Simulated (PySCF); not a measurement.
Calibrating a computed adiabatic ionisation energy

Computed at ωB97X-D3(BJ)/ma-def2-TZVP // PBE0-D3(BJ)/def2-SVP with PySCF (density fitting, grid level 2). Zero-point energies come from unscaled PBE0-D3(BJ)/def2-SVP harmonic frequencies.

```csv
molecule,computed / eV,measured / eV
"N,N-dimethylthioformamide, `CN(C)C=S` (C3H7NS)",8.08,8.16
"N-methylacetamide, `CNC(C)=O` (C3H7NO)",9.41,8.90
`c1cocn1` (C3H3NO),9.44,?
`C1COC1` (C3H6O),9.55,9.65
"isobutyraldehyde, `CC(C)C=O` (C4H8O)",9.63,9.71
"formamide, `NC=O` (CH3NO)",10.12,10.16
`COCC#N` (C3H5NO),10.68,10.75
`CO` (CH4O),10.71,10.84
"formic acid, `O=CO` (CH2O2)",11.21,11.33
```

**Question.** Fit a straight line to the complete rows and predict the measured value of oxazole, `c1cocn1` (C3H3NO).

**Answer.** measured = -0.530 + 1.055·computed (8 points, rms 0.19 eV, correlation 0.981). At 9.44 this gives 9.43 eV; the measured value is 9.90 eV, so the fit is off by 0.47.

Measured values: NIST Chemistry WebBook, evaluated or the median of agreeing entries.

N-methylacetamide, oxazole: the gap is larger than usual, and may come from another state, site, conformer or species, from an onset or band maximum that doesn't mark the energy named, from the functional or basis, or from an outlying measurement.

(oxazole) Structures, frequencies and single points took 2.6 min of wall time on 1 thread of AMD EPYC 9R45 96-Core (shared host), launched as `OMP_NUM_THREADS=1 python redox_run.py task.json out`.
